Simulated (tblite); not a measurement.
**GFN2-xTB run of SiH3F (SMILES [H][Si]([H])([H])F)**

We compute a geometry optimisation of SiH3F. Input form: a Python script.

The calculation is run with tblite 0.8.0.

20 further runs of the same task are left out: 20 set aside as unsound or not needed.

## 1. The structure to begin with

SiH3F: 5 atoms, total charge 0, spin state singlet. SMILES: `[H][Si]([H])([H])F`. The shape is that of a GFN2-xTB optimisation. The run starts from this shape.

Bond lengths: Si1–F2 1.606 Å, Si1–H3 1.454 Å, Si1–H4 1.454 Å, Si1–H5 1.454 Å. Angles: F2–Si1–H3 105.1°, F2–Si1–H4 105.2°, F2–Si1–H5 105.1°, H3–Si1–H4 113.4°, H3–Si1–H5 113.5°, H4–Si1–H5 113.4°.

## 2. A geometry optimisation at GFN2-xTB

Contents of input.xyz:

```xyz
5
SiFH3
Si    -0.000700     0.001210    -0.093590
F      0.010860    -0.019140     1.511980
H      1.400270     0.011030    -0.482220
H     -0.709280     1.218920    -0.453380
H     -0.701150    -1.212020    -0.482790
```

Contents of xtb_job.py:

```python
import json
import numpy as np
from tblite.interface import Calculator
from tblite.interface import symbols_to_numbers
from scipy.optimize import minimize

symbols = list(map(str, np.loadtxt("input.xyz", skiprows=2, usecols=0, dtype=str, ndmin=1)))
numbers = np.array(symbols_to_numbers(symbols))
positions = np.loadtxt("input.xyz", skiprows=2, usecols=(1, 2, 3), ndmin=2) / 0.529177210903

calculator = Calculator("GFN2-xTB", numbers, positions, charge=0, uhf=0)
calculator.set("verbosity", 0)
calculator.set("accuracy", 0.01)
last, frames, energies, grads = [None], [], [], []

def fun(x):
    calculator.update(x.reshape(-1, 3))
    last[0] = calculator.singlepoint(last[0])
    return float(last[0].get('energy')), last[0].get('gradient').ravel()

def show(x):
    e, g = fun(x)
    frames.append(x.reshape(-1, 3).tolist())
    energies.append(e)
    grads.append(g.reshape(-1, 3).tolist())
    print(f"{len(energies) - 1:4d} {e:16.9f} {np.abs(g).max():12.3e} {np.linalg.norm(g):12.3e}")

print("step      energy/Eh       max grad     grad norm")
show(positions.ravel())
opt = minimize(fun, positions.ravel(), jac=True, method="BFGS", callback=show, options={"gtol": 3e-05, "maxiter": 500})
print("converged:", opt.success, "-", opt.message)
fun(opt.x)
sp = last[0]
final = opt.x.reshape(-1, 3)
print("final geometry (angstrom)")
for s, p in zip(symbols, final * 0.529177210903):
    print(f"{s:<2} {p[0]:12.6f} {p[1]:12.6f} {p[2]:12.6f}")
print(f"total energy: {sp.get('energy') * 627.5095:.8f} kcal/mol")
eps = np.atleast_2d(sp.get("orbital-energies")) * 27.211386
occ = np.atleast_2d(sp.get("orbital-occupations"))
filled = occ.sum(axis=0) if eps.shape[0] == 1 else occ[0]
homo = np.nonzero(filled > 0.5)[0].max()
print("  MO   occupation   energy/eV")
for i in range(max(0, homo - 4), min(eps.shape[1], homo + 5)):
    print(f"{i + 1:4d} {filled[i]:10.4f} {eps[0, i]:12.4f}")
mu = sp.get("dipole") * 2.541746
print(f"|mu|: {np.linalg.norm(mu):.4f} D, components " + " ".join(f"{c:.4f}" for c in mu))
q = sp.get("charges")
print("Charges:", " ".join(f"{s}{i + 1}={c:+.4f}" for i, (s, c) in enumerate(zip(symbols, q))))
out = {k: np.asarray(sp.get(k)).tolist() for k in ("energy", "gradient", "charges", "dipole", "orbital-energies", "orbital-occupations")}
out.update(symbols=symbols, positions=(positions * 0.529177210903).tolist(), final=final.tolist(), frames=frames, step_energies=energies, grads=grads, success=bool(opt.success))
json.dump(out, open("results.json", "w"))
```

Run with:

```
$ python xtb_job.py
```

The program printed:

```text
step      energy/Eh       max grad     grad norm
   0     -8.058387376    1.111e-04    1.718e-04
   1     -8.058387398    4.894e-05    9.280e-05
   2     -8.058387410    2.158e-05    5.762e-05
converged: True - Optimization terminated successfully.
final geometry (angstrom)
Si    -0.000726     0.001224    -0.093692
F      0.010832    -0.019103     1.512100
H      1.400347     0.011020    -0.482258
H     -0.709286     1.218924    -0.453336
H     -0.701167    -1.212065    -0.482813
total energy: -5056.71465439 kcal/mol
  MO   occupation   energy/eV
   3     2.0000     -13.8521
   4     2.0000     -13.8520
   5     2.0000     -13.7550
   6     2.0000     -11.8961
   7     2.0000     -11.8960
   8     0.0000      -5.3165
   9     0.0000      -4.8368
  10     0.0000      -4.8365
  11     0.0000      -1.3371
|mu|: 1.7748 D, components -0.0134 0.0230 -1.7746
Charges: Si1=+0.5243 F2=-0.2776 H3=-0.0822 H4=-0.0822 H5=-0.0822
```

Wall time 0.36 s (1 thread of Intel Xeon 6975P-C (Granite Rapids), shared host); peak memory 0.08 GiB.

The path in brief:

```tsv
step	energy from the first frame kept (eV)	largest force (eV/Å)
0	0.0000	0.0059
1	0.0000	0.0029
2	0.0000	0.0015
```

## 3. Summary of results

Level: GFN2-xTB.

| quantity | value |
| --- | --- |
| total energy at the end | -8.05839 Eh |
| dipole moment | 1.77 D |
| HOMO energy | -11.90 eV |
| LUMO energy | -5.32 eV |
| HOMO–LUMO gap | 6.58 eV |

**Reading.** At the final geometry: Bond lengths: Si1–F2 1.606 Å, Si1–H3 1.454 Å, Si1–H4 1.454 Å, Si1–H5 1.454 Å. Angles: F2–Si1–H3 105.1°, F2–Si1–H4 105.2°, F2–Si1–H5 105.1°, H3–Si1–H4 113.4°, H3–Si1–H5 113.5°, H4–Si1–H5 113.4°. The optimisation took 2 steps and changed the energy by -0.000 eV. Mulliken charges run from -0.28 on F2 to +0.52 on Si1.
